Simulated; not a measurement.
Input file:

```yaml
crystal:
  periodic: [false, false, false]
  atoms:
    - {symbol: Si, position_ang: [-0.473204, 0.000000, 0.307540]}
    - {symbol: B, position_ang: [1.160197, 0.000000, -0.912179]}
    - {symbol: H, position_ang: [0.741389, 0.000000, 1.214519]}
basis:
  gaussian: {orbitals: cc-pVDZ}
magnetization: {spin_polarized: true, initial_magnetization: 0}
correlation: {method: ccsdt, electrons: valence}
accuracy: high
output: {forces: true}
```

```sh
$ dft run in.yaml --threads 1 --pin off --events-out ev --progress --plain --max-ram 2393MiB
```

The program prints:

```
781 factors; integrals over basis functions are off by at most 3.2e-9 eV
mean field evaluation 1: about -8542.0444 eV, gradient 7.6e0 eV
mean field evaluation 2: about -8542.0615 eV, gradient 7.6e0 eV
mean field evaluation 4: about -8542.8798 eV, gradient 1.3e0 eV
mean field evaluation 8: about -8542.9964 eV, gradient 1.3e-1 eV
mean field evaluation 16: about -8542.9976 eV, gradient 1.0e-2 eV
mean field evaluation 32: about -8543.2559 eV, gradient 1.7e0 eV
mean field evaluation 64: about -8544.9621 eV, gradient 5.0e-1 eV
mean field evaluation 96: about -8542.9975 eV, gradient 5.2e-2 eV
mean field evaluation 128: about -8543.2314 eV, gradient 6.8e0 eV
mean field evaluation 160: about -8543.9365 eV, gradient 5.8e-2 eV
...
cycle  43  -4.95833916 eV  change   -1.9e-8 eV  update   1.1e-8
cycle  44  -4.95833919 eV  change   -3.2e-8 eV  update   8.8e-9
cycle  45  -4.95833920 eV  change   -8.8e-9 eV  update   5.2e-9
cycle  46  -4.95833921 eV  change   -6.6e-9 eV  update   3.5e-9
cycle  47  -4.95833922 eV  change   -6.8e-9 eV  update   2.4e-9
cycle  48  -4.95833922 eV  change   -2.8e-9 eV  update   1.5e-9
cycle  49  -4.95833922 eV  change   -1.4e-9 eV  update  8.8e-10
cycle  50  -4.95833922 eV  change  -8.6e-10 eV  update  4.8e-10
cycle  51  -4.95833922 eV  change  -4.0e-10 eV  update  3.0e-10
cycle  52  -4.95833922 eV  change  -4.3e-10 eV  update  2.1e-10
WARN: the results are in doubt because among natural orbitals full CI differs from the method by +0.699 eV
the calculation of the forces begins
Total energy: -8549.83990650 eV, -314.2008212742 hartree
Atom 0 at    -0.473204     0.000000     0.307540 Å, force     0.103243    -0.000000    -0.928829 eV/Å
Atom 1 at     1.160197     0.000000    -0.912179 Å, force    -0.688855     0.000000     0.580692 eV/Å
Atom 2 at     0.741389     0.000000     1.214519 Å, force     0.585612    -0.000000     0.348137 eV/Å
Dipole moment:    -0.039621     0.000000     0.031889 e Å
In doubt: among natural orbitals full CI differs from the method by +0.699 eV
```

Forces (eV/Å):
```
Si   0.103  0.000 -0.929
B   -0.689  0.000  0.581
H    0.586  0.000  0.348
```

Ran on 1 thread of Arm Neoverse V1, shared host: 80 s wall, 0.42 GiB peak host memory.
